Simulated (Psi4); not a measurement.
# BP86/def2-TZVPD (sweep point 4) run of CH5B (BH2Me), part 2 of 2

Psi4 1.11.

## (3) The doublet anion, same level

calc.inp reads:

```
memory 1600 mb

molecule {
  -1 2
  B      0.444840     0.781100     0.006260
  H      1.614940     0.782320     0.008990
  H     -0.129680     1.798100    -0.061390
  C     -0.337160    -0.573970     0.039720
  H     -0.405600    -0.929380    -0.991140
  H     -1.358290    -0.496260     0.405500
  H      0.170950    -1.361910     0.592050
  symmetry c1
}

set {
  reference uks
  puream true
  scf_type pk
  dft_radial_points 99
  dft_spherical_points 590
  d_convergence 1e-05
  e_convergence 1e-05
  maxiter 150
}

E, wfn = energy('bp86/def2-TZVPD', return_wfn=True)
```

The run is started by

```sh
$ psi4 -i calc.inp -o calc.out -n 1
```

calc.out:

```text
Psi4 1.11 release

   => Loading Basis Set <=

    Name: DEF2-TZVPD
    Role: ORBITAL
    Keyword: BASIS

         ---------------------------------------------------------
                                   SCF
                              UKS Reference
                        1 Threads,   1525 MiB Core
         ---------------------------------------------------------

  ==> Geometry <==

    Molecular point group: c1
    Full point group: C1

    Geometry (in Angstrom), charge = -1, multiplicity = 2:

       Center              X                  Y                   Z               Mass
    ------------   -----------------  -----------------  -----------------  -----------------
         B            0.418352357623     0.727514911999    -0.011538085991    11.009305360000
         H            1.588452357623     0.728734911999    -0.008808085991     1.007825032230
         H           -0.156167642377     1.744514911999    -0.079188085991     1.007825032230
         C           -0.363647642377    -0.627555088001     0.021921914009    12.000000000000
         H           -0.432087642377    -0.982965088001    -1.008938085991     1.007825032230
         H           -1.384777642377    -0.549845088001     0.387701914009     1.007825032230
         H            0.144462357623    -1.415495088001     0.574251914009     1.007825032230

  Running in c1 symmetry.

  Rotational constants: A =      3.27928  B =      0.71524  C =      0.65622 [cm^-1]
  Rotational constants: A =  98310.30858  B =  21442.32878  C =  19672.97864 [MHz]
  Nuclear repulsion =   31.931012594416508

  Charge       = -1
  Multiplicity = 2
  Electrons    = 17
  Nalpha       = 9
  Nbeta        = 8

  ==> Algorithm <==

  SCF Algorithm Type is PK.
  DIIS enabled.
  MOM disabled.
  Fractional occupation disabled.
  Guess Type is SAD.
  Energy threshold   = 1.00e-05
  Density threshold  = 1.00e-05
  Integral threshold = 1.00e-12

  ==> Primary Basis <==

  Basis Set: DEF2-TZVPD
    Blend: DEF2-TZVPD
    Number of shells: 51
    Number of basis functions: 119
    Number of Cartesian functions: 131
    Spherical Harmonics?: true
    Max angular momentum: 3

  ==> DFT Potential <==

   => LibXC <=

    Version 7.1.2

   => Composite Functional: BP86 <=

    BP86 GGA Exchange-Correlation Functional

    Deriv               =              1
    GGA                 =           TRUE
    Meta                =          FALSE

    Exchange Hybrid     =          FALSE
    MP2 Hybrid          =          FALSE

   => Exchange Functionals <=

    1.0000     XC_GGA_X_B88

   => Correlation Functionals <=

    1.0000     XC_GGA_C_P86

   => LibXC Density Thresholds  <==

    XC_GGA_C_P86:  1.00E-15
    XC_GGA_X_B88:  1.00E-15

   => Molecular Quadrature <=

    Radial Scheme          =       TREUTLER
    Pruning Scheme         =           NONE
    Nuclear Scheme         =       TREUTLER

    Blocking Scheme        =         OCTREE
    BS radius alpha        =              1
    Pruning alpha          =              1
    Radial Points          =             99
    Spherical Points       =            590
    Total Points           =         392745
    Total Blocks           =           2813
    Max Points             =            256
    Max Functions          =            119
    Weights Tolerance      =       1.00E-15

  ==> Integral Setup <==

  Using in-core PK algorithm.
   Calculation information:
      Number of atoms:                   7
      Number of AO shells:              51
      Number of primitives:             79
      Number of atomic orbitals:       131
      Number of basis functions:       119

      Integral cutoff                 1.00e-12
      Number of threads:                 1

  Performing in-core PK
  Using 50986740 doubles for integral storage.
  We computed 877223 shell quartets total.
  Whereas there are 879801 unique shell quartets.

  ==> DiskJK: Disk-Based J/K Matrices <==

    J tasked:                  Yes
    K tasked:                   No
    wK tasked:                  No
    Memory [MiB]:             1029
    Schwarz Cutoff:          1E-12

  Cached 8.4% of DFT collocation blocks in 0.110 [GiB].

  Minimum eigenvalue in the overlap matrix is 3.2783501615E-05.
  Reciprocal condition number of the overlap matrix is 3.1097185114E-06.
    Using symmetric orthogonalization.

  ==> Pre-Iterations <==

  SCF Guess: Superposition of Atomic Densities via on-the-fly atomic UHF (no occupation information).

   -------------------------
    Irrep   Nso     Nmo
   -------------------------
     A        119     119
   -------------------------
    Total     119     119
   -------------------------

  ==> Iterations <==

                        Total Energy        Delta E     RMS |[F,P]|

   @UKS iter SAD:   -65.31805831824825   -6.53181e+01   0.00000e+00
   @UKS iter   1:   -65.25956708697466    5.84912e-02   8.92666e-03 ADIIS/DIIS
   @UKS iter   2:   -62.24747825983955    3.01209e+00   1.51637e-02 ADIIS/DIIS
   @UKS iter   3:   -65.88888088496991   -3.64140e+00   1.86098e-03 ADIIS/DIIS
   @UKS iter   4:   -65.93017331254276   -4.12924e-02   8.61203e-04 ADIIS/DIIS
   @UKS iter   5:   -65.93450895076901   -4.33564e-03   4.39965e-04 ADIIS/DIIS
   @UKS iter   6:   -65.93636058997352   -1.85164e-03   1.14012e-04 ADIIS/DIIS
   @UKS iter   7:   -65.93649936966344   -1.38780e-04   3.57147e-05 DIIS
   @UKS iter   8:   -65.93651116178222   -1.17921e-05   1.64453e-05 DIIS
   @UKS iter   9:   -65.93651428260209   -3.12082e-06   6.98689e-06 DIIS
  Energy and wave function converged.

  ==> Post-Iterations <==

   Electrons on quadrature grid:
      Nalpha   =    9.0000007637 ; deviation = 7.637e-07
      Nbeta    =    7.9999999634 ; deviation = -3.661e-08
      Ntotal   =   17.0000007271 ; deviation = 7.271e-07

   @Spin Contamination Metric:   2.722234368E-03
   @S^2 Expected:                7.500000000E-01
   @S^2 Observed:                7.527222344E-01
   @S   Expected:                5.000000000E-01
   @S   Observed:                5.000000000E-01

    Orbital Energies [Eh]
    ---------------------

    Alpha Occupied:

       1A     -9.669173     2A     -6.239247     3A     -0.430041
       4A     -0.205695     5A     -0.167579     6A     -0.159231
       7A     -0.069474     8A     -0.054062     9A      0.114916

    Alpha Virtual:

      10A      0.129850    11A      0.154244    12A      0.205412
      13A      0.208204    14A      0.224670    15A      0.230610
      16A      0.234513    17A      0.241053    18A      0.269118
      19A      0.279936    20A      0.294222    21A      0.296903
      22A      0.307786    23A      0.329946    24A      0.331526
      25A      0.349183    26A      0.389122    27A      0.394203
      28A      0.397352    29A      0.416270    30A      0.429108
      31A      0.445054    32A      0.449403    33A      0.459922
      34A      0.469709    35A      0.475209    36A      0.477780
      37A      0.488186    38A      0.493824    39A      0.519695
      40A      0.522657    41A      0.525966    42A      0.579449
      43A      0.585511    44A      0.596531    45A      0.597931
      46A      0.622629    47A      0.639629    48A      0.670375
      49A      0.692488    50A      0.761528    51A      0.792201
      52A      0.809117    53A      0.814000    54A      0.862351
      55A      0.865960    56A      0.875931    57A      0.881200
      58A      0.954949    59A      1.048288    60A      1.069878
      61A      1.125560    62A      1.134584    63A      1.241077
      64A      1.259076    65A      1.277694    66A      1.329905
      67A      1.367226    68A      1.370801    69A      1.495378
      70A      1.737708    71A      1.746219    72A      1.770785
      73A      1.876306    74A      1.881685    75A      1.897960
      76A      1.950952    77A      1.955829    78A      2.031336
      79A      2.066565    80A      2.082324    81A      2.126769
      82A      2.151732    83A      2.160050    84A      2.197246
      85A      2.217012    86A      2.320894    87A      2.370954
      88A      2.377835    89A      2.462979    90A      2.555844
      91A      2.564231    92A      2.580336    93A      2.625704
      94A      2.675246    95A      2.689306    96A      2.796269
      97A      2.828086    98A      2.855508    99A      3.007294
     100A      3.055975   101A      3.113501   102A      3.181997
     103A      3.281459   104A      3.291024   105A      3.354064
     106A      3.469011   107A      3.494078   108A      3.568465
     109A      3.777786   110A      3.815642   111A      3.857493
     112A      3.872363   113A      3.953362   114A      3.989250
     115A      4.500859   116A      4.529898   117A      4.658095
     118A     14.905800   119A     22.385527

    Beta Occupied:

       1A     -9.669555     2A     -6.233303     3A     -0.427837
       4A     -0.190616     5A     -0.166450     6A     -0.154517
       7A     -0.065467     8A     -0.050086

    Beta Virtual:

       9A      0.132603    10A      0.156174    11A      0.165945
      12A      0.206331    13A      0.214435    14A      0.229725
      15A      0.237112    16A      0.241204    17A      0.244594
      18A      0.281542    19A      0.292386    20A      0.297818
      21A      0.306753    22A      0.326017    23A      0.332750
      24A      0.342310    25A      0.354596    26A      0.394059
      27A      0.398402    28A      0.403341    29A      0.418549
      30A      0.438436    31A      0.449752    32A      0.453000
      33A      0.463567    34A      0.478933    35A      0.480354
      36A      0.483260    37A      0.496292    38A      0.499322
      39A      0.524458    40A      0.527606    41A      0.531080
      42A      0.585076    43A      0.591906    44A      0.599443
      45A      0.618026    46A      0.635002    47A      0.650394
      48A      0.673260    49A      0.696358    50A      0.778752
      51A      0.806537    52A      0.815182    53A      0.822533
      54A      0.869948    55A      0.874051    56A      0.885234
      57A      0.896780    58A      0.972046    59A      1.059988
      60A      1.079727    61A      1.136445    62A      1.143287
      63A      1.251406    64A      1.261615    65A      1.288328
      66A      1.347219    67A      1.381943    68A      1.417165
      69A      1.510245    70A      1.748063    71A      1.765500
      72A      1.779761    73A      1.877839    74A      1.883479
      75A      1.902773    76A      1.962547    77A      1.977680
      78A      2.035210    79A      2.087502    80A      2.108774
      81A      2.148906    82A      2.181566    83A      2.193864
      84A      2.215206    85A      2.234769    86A      2.334540
      87A      2.377769    88A      2.389096    89A      2.471441
      90A      2.571964    91A      2.582454    92A      2.599110
      93A      2.631110    94A      2.682845    95A      2.692239
      96A      2.801807    97A      2.839029    98A      2.864103
      99A      3.020604   100A      3.058862   101A      3.115716
     102A      3.188707   103A      3.288892   104A      3.296232
     105A      3.356398   106A      3.469640   107A      3.496000
     108A      3.576221   109A      3.785689   110A      3.816785
     111A      3.863112   112A      3.876678   113A      3.960174
     114A      3.992699   115A      4.502385   116A      4.533956
     117A      4.659126   118A     14.915321   119A     22.385336

    Final Occupation by Irrep:
              A
    DOCC [     8 ]
    SOCC [     1 ]
    NA   [     9 ]
    NB   [     8 ]

  @UKS Final Energy:   -65.93651428260209

   => Energetics <=

    Nuclear Repulsion Energy =             31.9310125944165080
    One-Electron Energy =                -153.6041039492567961
    Two-Electron Energy =                  67.2735272606361008
    DFT Exchange-Correlation Energy =     -11.5369501883978902
    Empirical Dispersion Energy =           0.0000000000000000
    VV10 Nonlocal Energy =                  0.0000000000000000
    Total Energy =                        -65.9365142826020900

  UHF NO Occupations:
  HONO-2 :    7  A 1.9998251
  HONO-1 :    8  A 1.9990902
  HONO-0 :    9  A 1.0000000
  LUNO+0 :   10  A 0.0009098
  LUNO+1 :   11  A 0.0001749
  LUNO+2 :   12  A 0.0001624
  LUNO+3 :   13  A 0.0001063

Computation Completed

Properties will be evaluated at   0.000000,   0.000000,   0.000000 [a0]

Properties computed using the SCF density matrix

 Multipole Moments:

 ------------------------------------------------------------------------------------
     Multipole            Electronic (a.u.)      Nuclear  (a.u.)        Total (a.u.)
 ------------------------------------------------------------------------------------

 L = 1.  Multiply by 2.5417464519 to convert [e a0] to [Debye]
 Dipole X            :         -0.1552321           -0.6240675           -0.7792996
 Dipole Y            :         -0.2861378           -1.1391485           -1.4252863
 Dipole Z            :         -0.5081944           -0.1155367           -0.6237311
 Magnitude           :                                                    1.7400544

 ------------------------------------------------------------------------------------

	total time  =         36 seconds =       0.60 minutes

    Psi4 run time: 0:00:35.66
```

It took 37 s on 1 thread of Intel Xeon Platinum 8259CL at 2.50GHz (Skylake/Cascade Lake), shared host; peak memory 0.73 GiB.

## (4) Outcome

This closing draws on all 2 parts.

At BP86/def2-TZVPD (sweep point 4):

| quantity | value |
| --- | --- |
| singlet CH5B: total energy | -65.95344 Eh |
| singlet CH5B: dipole moment | 0.65 D |
| singlet CH5B: HOMO energy | -7.79 eV |
| singlet CH5B: LUMO energy | -2.36 eV |
| singlet CH5B: HOMO–LUMO gap | 5.43 eV |
| doublet anion: total energy | -65.93651 Eh |
| doublet anion: HOMO energy (highest over α and β) | 3.13 eV |
| doublet anion: LUMO energy (lowest over α and β) | 3.53 eV |
| doublet anion: ⟨S²⟩ | 0.753 |
| vertical electron affinity (to the doublet anion) | -0.461 eV |

What this shows: The anion lies 0.46 eV (44.5 kJ/mol) above the neutral: the electron isn't bound at this level, and such a value depends on the basis. The HOMO (doublet anion) lies at positive energy, 3.13 eV, as semi-local functionals often give for anions; only total energies tell whether the electron is bound.
